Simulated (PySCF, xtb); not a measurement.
C₅H₅N, SMILES c1ccncc1.

Harmonic wavenumbers (cm⁻¹) from GFN2-xTB run with xtb at its own minimum, in rising order: 326, 376, 581, 617, 687, 720, 892, 913, 926, 937, 986, 1081, 1098, 1101, 1165, 1208, 1275, 1284, 1409, 1450, 1574, 1582, 3055, 3055, 3070, 3091, 3094.

Q: What does ωB97X-D3(BJ)/def2-SVP run with PySCF 2.14.0 give at its own minimum? (Estimate from the structure and the level; the computed values follow.)

A: 393, 428, 614, 675, 727, 778, 916, 983, 1026, 1035, 1049, 1068, 1093, 1104, 1159, 1249, 1304, 1380, 1495, 1535, 1690, 1692, 3184, 3187, 3215, 3232, 3239. Paired by order, the mean absolute difference is 72 cm⁻¹ and the zero-point energies are 53.7 and 56.4 kcal/mol.
